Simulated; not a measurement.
Pulling on the P1–H2 bond in PH (multiplicity 3 held). Energies count from the point at 1.429 Å.


R- and RO- levels are restricted; in cc, def2 and unpolarised 6-31G sets they are followed outwards from rest. U- levels take the lowest unrestricted solution at each point, which mixes spins at long bonds. Levels need not reach the same state.

Correlated levels freeze the cores.

The values were computed with an electronic-structure code.

### Question
One of these levels gives 764.0 kJ/mol for the energy at R = 5.714 Å. Which?
(A) RO-HF/cc-pV(D+d)Z
(B) U-HF/cc-pV(D+d)Z
(C) U-MP2/cc-pV(D+d)Z

### Answer
A, RO-HF/cc-pV(D+d)Z. The others give 209.5 (U-HF/cc-pV(D+d)Z), 256.8 (U-MP2/cc-pV(D+d)Z)

Doubts at one or more of the structures used: a restricted determinant that unrestricted orbitals would lower (RO-HF/cc-pV(D+d)Z); a spin-contaminated determinant (U-HF/cc-pV(D+d)Z, U-MP2/cc-pV(D+d)Z).
